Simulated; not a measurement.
## AlH3SSi, SMILES [AlH]1[SiH2][S]1: vertical and adiabatic energies of changing the electron count

Program: an electronic-structure code through its Python package.

The script, `run_adiabatic.py`:
```python
"""How AlH3SSi relaxes after losing an electron."""

import itertools

import dft
from ase.data import atomic_numbers, covalent_radii
import numpy as np

geometry_ang = [
    ("Al", [-1.2118, -0.6658, -0.3347]),
    ("Si", [0.7725, 0.2666, 0.412]),
    ("S", [-0.8488, 1.6168, -0.0197]),
    ("H", [-1.5823, -1.7807, -1.3619]),
    ("H", [1.8645, 0.3472, -0.5923]),
    ("H", [1.0481, 0.1518, 1.8505]),
]
system = dft.Crystal.molecule()
for symbol, xyz in geometry_ang:
    system = system.atom(symbol, xyz)

calc = (
    system.calculation()
    .basis(gaussian="def2-SVP")
    .functional("r2SCAN")
)
symbols = [site.symbol for site in system.cartesian_sites]
start = np.array([site.position_ang for site in system.cartesian_sites], dtype=float)
data = calc.relax(force_tolerance=0.01).run(threads=1, backend="cpu").report
end = np.array(data["positions_ang"])

minimum = dft.Crystal.molecule()
for symbol, place in zip(symbols, end):
    minimum = minimum.atom(symbol, place.tolist())
ion = (
    minimum.calculation()
    .basis(gaussian="def2-SVP")
    .functional("r2SCAN")
    .charge(1)
    .spin("collinear", total=1)
)
vertical = ion.run(threads=1, backend="cpu").report
settled = ion.relax(force_tolerance=0.01, max_steps=80).run(threads=1, backend="cpu").report
print(f"vertical ionisation energy   {vertical['free_energy_ev'] - data['free_energy_ev']:.3f} eV")
print(f"adiabatic, no zero point     {settled['free_energy_ev'] - data['free_energy_ev']:.3f} eV")
print(f"relaxation energy of the ion {vertical['free_energy_ev'] - settled['free_energy_ev']:.3f} eV")
ionised = np.array(settled["positions_ang"])
# pairs closer than 1.2 times the sum of covalent radii, before or after
radius = [covalent_radii[atomic_numbers[s]] for s in symbols]
span = lambda where, i, j: np.linalg.norm(where[i] - where[j])
bonded = [(i, j) for i, j in itertools.combinations(range(len(symbols)), 2) if min(span(end, i, j), span(ionised, i, j)) < 1.2 * (radius[i] + radius[j])]
print("pair        before    after (A)")
for i, j in bonded:
    print(f"{symbols[i]}{i}-{symbols[j]}{j}".ljust(10), f"{span(end, i, j):8.4f} {span(ionised, i, j):8.4f}")
```

`python run_adiabatic.py` gives:
```text
vertical ionisation energy   8.725 eV
adiabatic, no zero point     8.166 eV
relaxation energy of the ion 0.559 eV
pair        before    after (A)
Al0-Si1      2.3280   2.5841
Al0-S2       2.1792   2.1535
Al0-H3       1.5755   1.5563
Si1-S2       2.2309   2.1510
Si1-H4       1.4942   1.4806
Si1-H5       1.4942   1.4806
```

The energies are electronic: no zero-point or thermal terms, and the basis set is short of its limit. The product may relax into another structure. Each relaxation finds its nearest minimum, which needn't be the lowest. Finished in 110 s on 1 thread of Arm Neoverse V1, on a shared host, peak memory 0.27 GiB.
